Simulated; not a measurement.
# C2H5N: ladder of methods at one geometry

How do the methods compare on C2H5N, in result and in cost? Wanted for C2H5N: a ladder of methods at one geometry.

All numbers are computed with the Python package of the program. The levels of theory stand in the script.

## 1. The structure

Bond lengths: C1–C2 1.495 Å, C2–N3 1.290 Å, N3–H4 1.027 Å, C1–H5 1.093 Å, C1–H6 1.093 Å, C1–H7 1.093 Å, C2–H8 1.103 Å. Angles: C1–C2–N3 121.4°, C1–C2–H8 117.6°, N3–C2–H8 121.1°, C2–C1–H5 111.0°, C2–C1–H6 108.9°, C2–C1–H7 108.9°, H5–C1–H6 109.7°, H5–C1–H7 109.7°, H6–C1–H7 108.7°, C2–N3–H4 110.0°.

The script holds or builds the structure itself.

## 2. The script

The input, run_methods.py:

```python
"""One geometry of C2H5N, method by method."""

from pathlib import Path

import dft as az
from ase import Atoms
import numpy as np

atoms = Atoms(["C", "C", "N", "H", "H", "H", "H", "H"], positions=[
    (-0.9676, 0.0226, -0.1194),
    (0.4903, 0.1193, 0.1961),
    (1.3609, -0.6023, -0.4238),
    (2.3027, -0.3961, -0.071),
    (-1.15, -0.7116, -0.9078),
    (-1.5069, -0.2678, 0.7858),
    (-1.3259, 1.004, -0.4403),
    (0.7964, 0.8318, 0.9803),
])
geometry = az.Crystal.molecule_from_ase(atoms)

calc = geometry.calculation().basis(gaussian="cc-pVDZ")

print("functional    E (Ha)        dipole (D)   HOMO (eV)  LUMO (eV)")
for name in ["pbe", "hf", "hse06", "pbe0", "cam_b3lyp", "r2scan0"]:
    r = calc.functional(name).forces().orbitals().run(threads=1, pin="off", runs_dir="runs").report
    lines = Path(r["orbitals_path"]).read_text().splitlines()
    field_of = lambda key: [line.split("=")[1].strip() for line in lines if line.startswith(key)]
    orbitals = [(27.211386 * float(e), s, float(n)) for e, s, n in zip(field_of("Ene="), field_of("Spin="), field_of("Occup="))]
    homo = max(e for e, _, n in orbitals if n > 0.5)
    lumo = min(e for e, _, n in orbitals if n < 0.5)
    dipole = 4.803205 * np.linalg.norm(r["charge_distribution"]["dipole_moment_e_ang"])
    print(f"{name:10s} {r['free_energy_ev'] / 27.211386246:14.6f} {dipole:9.3f} {homo:11.3f} {lumo:10.3f}")
```

## 3. The calls as engine input

The engine receives this input (first run):

```yaml
crystal:
  periodic: [false, false, false]
  atoms:
    - { symbol: C, position_ang: [-0.9676, 0.0226, -0.1194] }
    - { symbol: C, position_ang: [0.4903, 0.1193, 0.1961] }
    - { symbol: "N", position_ang: [1.3609, -0.6023, -0.4238] }
    - { symbol: H, position_ang: [2.3027, -0.3961, -0.071] }
    - { symbol: H, position_ang: [-1.15, -0.7116, -0.9078] }
    - { symbol: H, position_ang: [-1.5069, -0.2678, 0.7858] }
    - { symbol: H, position_ang: [-1.3259, 1.004, -0.4403] }
    - { symbol: H, position_ang: [0.7964, 0.8318, 0.9803] }
basis:
  gaussian:
    orbitals: cc-pVDZ
hamiltonian:
  xc: pbe
output:
  orbitals: {}
  forces: true
```

## 4. Launch

Launch:

```sh
$ python run_methods.py
```

The program printed:

```text
functional    E (Ha)        dipole (D)   HOMO (eV)  LUMO (eV)
pbe           -133.777856     1.772      -5.726     -0.919
hf            -133.085104     2.177     -11.318      4.669
hse06         -133.786969     1.903      -6.941     -0.156
pbe0          -133.794519     1.906      -7.350      0.237
cam_b3lyp     -133.878808     1.909      -8.779      1.550
r2scan0       -133.859442     1.965      -7.590      0.335
```

Run time: 11 s. Hardware: 1 thread of Arm Neoverse V1, shared host; peak memory 0.19 GiB.

## 5. Inputs of later runs

The engine's inputs for some of the other runs:

Run 2, against run 1:

```diff
@@ -16 +16 @@
-  xc: pbe
+  xc: hf
```

Run 4, against run 1:

```diff
@@ -16 +16 @@
-  xc: pbe
+  xc: pbe0
```

Run 6, against run 1:

```diff
@@ -16 +16 @@
-  xc: pbe
+  xc: r2scan0
```

## 6. The engine's runs

The 6 runs, in the order started:

```
run  functional  energy (eV)  SCF cycles  CPU time (s)
  1         pbe   -3640.2809          17           1.5
  2          hf   -3621.4302          12           0.6
  3       hse06   -3640.5289          15           1.9
  4        pbe0   -3640.7343          15           1.6
  5   cam_b3lyp   -3643.0279          15           1.9
  6     r2scan0   -3642.5010          15             3
```

Totals hang on method, basis and potentials, so only like runs compare.

The fields below are those of run 1.

## 7. The molecule's orbitals and density

Orbitals, density, ELF and potential are computed afterwards from the orbital file.

Frontier orbitals at PBE/cc-pVDZ, with the share of their density that lies nearest to each atom:

```
orbital  energy (eV)                          lies on
 HOMO-1        -7.23                 N3 49 %; C2 28 %
   HOMO        -5.73  N3 67 %; H4, H8 about 11 % each
   LUMO        -0.92         C2 40 %; N3 37 %; H8 8 %
```

ELF in a plane through or near 6 of the atoms.

Ten even steps from '0' (0.00) to '9' (1.00):
```
0000000000000000000000000000
0000000000000000000000000000
0000000000000000000000000000
0000000000233200000000000000
0000000015999710000000000000
0000000027999930000000000000
0000000016999930000000000000
0000000001899832233200000000
0000146410575565565300000000
0000799974545396246410000000
0000899997784584635300000000
0000589982264246887400000000
0000246786574137999610000000
0000001389995038999820000000
0000000279994017999720000000
0000000046761003786300000000
0000000000100000010000000000
0000000000000000000000000000
0000000000000000000000000000
0000000000000000000000000000
```
The map spans 9.8 Å across and 7.8 Å up, centred on the molecule. Atoms in the plane (x, y in Å): C1 (1.0, -0.1), C2 (-0.5, 0.2), N3 (-1.4, -0.7), H4 (-2.3, -0.3), H5 (1.1, -1.2), H8 (-0.8, 1.3).

On the surface of density 0.002 e/bohr³ the electrostatic potential runs from -1.82 V near N3 to 1.23 V near H4.

## 8. Summary of results

| quantity | value |
| --- | --- |
| runs compared | 6 |
| HOMO-LUMO gap of the mean field (PBE/cc-pVDZ) | 4.81 eV |

**Reading.** All 6 runs converged, in 12 to 17 cycles. Notes:
- The geometry is a force-field or estimated start, not a minimum of this method, and the basis set is short of its limit. A lower total doesn't mark the better method: functionals have no common bound, and MP2 and coupled cluster aren't variational.
- Levels such as HOMO and LUMO are orbital energies: with these approximate functionals they aren't the ionisation energy and electron affinity, and their gap isn't the fundamental gap.
- hse06 follows the composition of plane-wave codes, whose totals differ by tens of mHa, up to about 0.1 Ha, from the form usual in Gaussian-basis programs (wpbeh).
